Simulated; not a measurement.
# C6H8: ranking of conformers from a Python script

A script is to give a ranking of conformers; the system is C6H8. SMILES: C#CCCC=C.

Program: the Python package of the program. Level of theory: PBE/def2-SVP. These are calculated values, not measurements.

## (1) The system

The script builds its own geometries from the SMILES C#CCCC=C.

The script holds or builds the structure itself.

## (2) The code

Contents of run_conformers.py:

```python
"""Conformer energies of C6H8."""

import dft as az
from rdkit import Chem
from rdkit.Chem import AllChem

rd = Chem.AddHs(Chem.MolFromSmiles("C#CCCC=C"))
ids = list(AllChem.EmbedMultipleConfs(rd, numConfs=20, randomSeed=154, pruneRmsThresh=0.4))
field = [energy for _, energy in AllChem.MMFFOptimizeMoleculeConfs(rd)]
distinct = {round(e, 2): i for i, e in zip(ids, field)}
chosen = sorted(distinct.items())[:5]
found = []
for force_field, index in chosen:
    geometry = az.Crystal.molecule()
    for atom, xyz in zip(rd.GetAtoms(), rd.GetConformer(index).GetPositions()):
        geometry = geometry.atom(atom.GetSymbol(), xyz.round(5).tolist())
    job = (
        geometry.calculation()
        .basis(gaussian="def2-SVP")
        .functional("pbe")
    )
    found.append(job.run(threads=1, pin="off").report["free_energy_ev"])
print("conformer   MMFF (kcal/mol)   this level (kcal/mol)")
for (force_field, index), e in zip(chosen, found):
    print(f"{index:9d} {force_field - chosen[0][0]:17.2f} {23.060548 * (e - min(found)):17.3f}")
```

## (3) What the engine is handed

The package turns the script's settings into the engine's input (first run):

```yaml
crystal:
  periodic: [false, false, false]
  atoms:
    - { symbol: C, position_ang: [3.22416, -0.64773, -0.36623] }
    - { symbol: C, position_ang: [2.20149, -0.24635, 0.11867] }
    - { symbol: C, position_ang: [0.95072, 0.24691, 0.71706] }
    - { symbol: C, position_ang: [-0.23342, 0.04662, -0.2314] }
    - { symbol: C, position_ang: [-1.51323, 0.57249, 0.35783] }
    - { symbol: C, position_ang: [-2.5805, -0.18754, 0.63356] }
    - { symbol: H, position_ang: [4.13216, -1.00401, -0.79574] }
    - { symbol: H, position_ang: [0.76633, -0.27951, 1.66149] }
    - { symbol: H, position_ang: [1.06046, 1.31059, 0.96138] }
    - { symbol: H, position_ang: [-0.33227, -1.01753, -0.48223] }
    - { symbol: H, position_ang: [-0.04807, 0.571, -1.1775] }
    - { symbol: H, position_ang: [-1.56241, 1.6419, 0.55431] }
    - { symbol: H, position_ang: [-2.58393, -1.25749, 0.44888] }
    - { symbol: H, position_ang: [-3.48148, 0.25065, 1.05233] }
basis:
  gaussian:
    orbitals: def2-SVP
hamiltonian:
  xc: pbe
```

## (4) Running it

Run with:

```bash
$ python run_conformers.py
```

The log of the run:

```text
conformer   MMFF (kcal/mol)   this level (kcal/mol)
        3              0.00             0.187
        4              0.20             0.338
        5              0.40             0.000
        6              0.58             0.628
        2              1.19             0.956
```

It took 20 s on 1 thread of Arm Neoverse V1, shared host; peak memory 0.27 GiB.

## (5) What changed from run to run

The engine's inputs for some of the other runs:

Run 2, against run 1:

```diff
@@ -4,14 +4,14 @@
-    - { symbol: C, position_ang: [3.22416, -0.64773, -0.36623] }
-    - { symbol: C, position_ang: [2.20149, -0.24635, 0.11867] }
-    - { symbol: C, position_ang: [0.95072, 0.24691, 0.71706] }
-    - { symbol: C, position_ang: [-0.23342, 0.04662, -0.2314] }
-    - { symbol: C, position_ang: [-1.51323, 0.57249, 0.35783] }
-    - { symbol: C, position_ang: [-2.5805, -0.18754, 0.63356] }
-    - { symbol: H, position_ang: [4.13216, -1.00401, -0.79574] }
-    - { symbol: H, position_ang: [0.76633, -0.27951, 1.66149] }
-    - { symbol: H, position_ang: [1.06046, 1.31059, 0.96138] }
-    - { symbol: H, position_ang: [-0.33227, -1.01753, -0.48223] }
-    - { symbol: H, position_ang: [-0.04807, 0.571, -1.1775] }
-    - { symbol: H, position_ang: [-1.56241, 1.6419, 0.55431] }
-    - { symbol: H, position_ang: [-2.58393, -1.25749, 0.44888] }
-    - { symbol: H, position_ang: [-3.48148, 0.25065, 1.05233] }
+    - { symbol: C, position_ang: [2.97247, -0.07852, -0.3927] }
+    - { symbol: C, position_ang: [1.89651, -0.5399, -0.12511] }
+    - { symbol: C, position_ang: [0.57982, -1.11039, 0.20712] }
+    - { symbol: C, position_ang: [-0.54361, -0.53826, -0.66369] }
+    - { symbol: C, position_ang: [-0.86757, 0.89739, -0.34456] }
+    - { symbol: C, position_ang: [-2.05306, 1.31751, 0.11503] }
+    - { symbol: H, position_ang: [3.92748, 0.33113, -0.62915] }
+    - { symbol: H, position_ang: [0.62083, -2.19603, 0.05715] }
+    - { symbol: H, position_ang: [0.35876, -0.9458, 1.26847] }
+    - { symbol: H, position_ang: [-0.27418, -0.60741, -1.72499] }
+    - { symbol: H, position_ang: [-1.43779, -1.15924, -0.52591] }
+    - { symbol: H, position_ang: [-0.07963, 1.62908, -0.51515] }
+    - { symbol: H, position_ang: [-2.22601, 2.36966, 0.32066] }
+    - { symbol: H, position_ang: [-2.87401, 0.63077, 0.2957] }
```

Run 4, against run 1:

```diff
@@ -4,14 +4,14 @@
-    - { symbol: C, position_ang: [3.22416, -0.64773, -0.36623] }
-    - { symbol: C, position_ang: [2.20149, -0.24635, 0.11867] }
-    - { symbol: C, position_ang: [0.95072, 0.24691, 0.71706] }
-    - { symbol: C, position_ang: [-0.23342, 0.04662, -0.2314] }
-    - { symbol: C, position_ang: [-1.51323, 0.57249, 0.35783] }
-    - { symbol: C, position_ang: [-2.5805, -0.18754, 0.63356] }
-    - { symbol: H, position_ang: [4.13216, -1.00401, -0.79574] }
-    - { symbol: H, position_ang: [0.76633, -0.27951, 1.66149] }
-    - { symbol: H, position_ang: [1.06046, 1.31059, 0.96138] }
-    - { symbol: H, position_ang: [-0.33227, -1.01753, -0.48223] }
-    - { symbol: H, position_ang: [-0.04807, 0.571, -1.1775] }
-    - { symbol: H, position_ang: [-1.56241, 1.6419, 0.55431] }
-    - { symbol: H, position_ang: [-2.58393, -1.25749, 0.44888] }
-    - { symbol: H, position_ang: [-3.48148, 0.25065, 1.05233] }
+    - { symbol: C, position_ang: [2.47988, 1.01788, -0.54896] }
+    - { symbol: C, position_ang: [1.77962, 0.20388, -0.01124] }
+    - { symbol: C, position_ang: [0.92451, -0.7947, 0.6515] }
+    - { symbol: C, position_ang: [-0.42401, -0.96968, -0.05424] }
+    - { symbol: C, position_ang: [-1.34282, 0.21033, 0.12102] }
+    - { symbol: C, position_ang: [-1.83527, 0.93445, -0.89193] }
+    - { symbol: H, position_ang: [3.09795, 1.74283, -1.02634] }
+    - { symbol: H, position_ang: [1.44643, -1.75922, 0.65427] }
+    - { symbol: H, position_ang: [0.77138, -0.51605, 1.70098] }
+    - { symbol: H, position_ang: [-0.26541, -1.18436, -1.11877] }
+    - { symbol: H, position_ang: [-0.92865, -1.84622, 0.3707] }
+    - { symbol: H, position_ang: [-1.62011, 0.47303, 1.13992] }
+    - { symbol: H, position_ang: [-1.58746, 0.71265, -1.92538] }
+    - { symbol: H, position_ang: [-2.49602, 1.77518, -0.70432] }
```

Run 5, against run 1:

```diff
@@ -4,14 +4,14 @@
-    - { symbol: C, position_ang: [3.22416, -0.64773, -0.36623] }
-    - { symbol: C, position_ang: [2.20149, -0.24635, 0.11867] }
-    - { symbol: C, position_ang: [0.95072, 0.24691, 0.71706] }
-    - { symbol: C, position_ang: [-0.23342, 0.04662, -0.2314] }
-    - { symbol: C, position_ang: [-1.51323, 0.57249, 0.35783] }
-    - { symbol: C, position_ang: [-2.5805, -0.18754, 0.63356] }
-    - { symbol: H, position_ang: [4.13216, -1.00401, -0.79574] }
-    - { symbol: H, position_ang: [0.76633, -0.27951, 1.66149] }
-    - { symbol: H, position_ang: [1.06046, 1.31059, 0.96138] }
-    - { symbol: H, position_ang: [-0.33227, -1.01753, -0.48223] }
-    - { symbol: H, position_ang: [-0.04807, 0.571, -1.1775] }
-    - { symbol: H, position_ang: [-1.56241, 1.6419, 0.55431] }
-    - { symbol: H, position_ang: [-2.58393, -1.25749, 0.44888] }
-    - { symbol: H, position_ang: [-3.48148, 0.25065, 1.05233] }
+    - { symbol: C, position_ang: [2.28765, 1.18998, 0.81752] }
+    - { symbol: C, position_ang: [1.67708, 0.35406, 0.20877] }
+    - { symbol: C, position_ang: [0.93227, -0.67129, -0.54115] }
+    - { symbol: C, position_ang: [-0.35503, -1.10225, 0.17303] }
+    - { symbol: C, position_ang: [-1.52295, -0.14651, 0.18844] }
+    - { symbol: C, position_ang: [-1.60644, 1.0584, -0.3901] }
+    - { symbol: H, position_ang: [2.82634, 1.93287, 1.35925] }
+    - { symbol: H, position_ang: [0.71314, -0.31884, -1.55548] }
+    - { symbol: H, position_ang: [1.57657, -1.55228, -0.65252] }
+    - { symbol: H, position_ang: [-0.70963, -2.02449, -0.30524] }
+    - { symbol: H, position_ang: [-0.12193, -1.36364, 1.21351] }
+    - { symbol: H, position_ang: [-2.39239, -0.50145, 0.74128] }
+    - { symbol: H, position_ang: [-2.51287, 1.65015, -0.29984] }
+    - { symbol: H, position_ang: [-0.79181, 1.49529, -0.95746] }
```

## (6) Run by run

One row for each of the 5 runs:

```csv
run,energy from run 3 (eV),SCF cycles,CPU time (s)
1,0.0081,18,3.7
2,0.0147,18,3.7
3,0.0000,18,3.9
4,0.0272,18,3.7
5,0.0415,19,4
```

## (7) Outcome

| quantity | value |
| --- | --- |
| runs compared | 5 |
| lowest | run 3 |
| next above it by | 0.008 eV |

**Reading.** The structures are force-field minima, not relaxed at this level. Of those tried, run 3 is lowest; run 1 lies 0.008 eV above it, too close to rank at these settings. The conformers keep their force-field geometries.
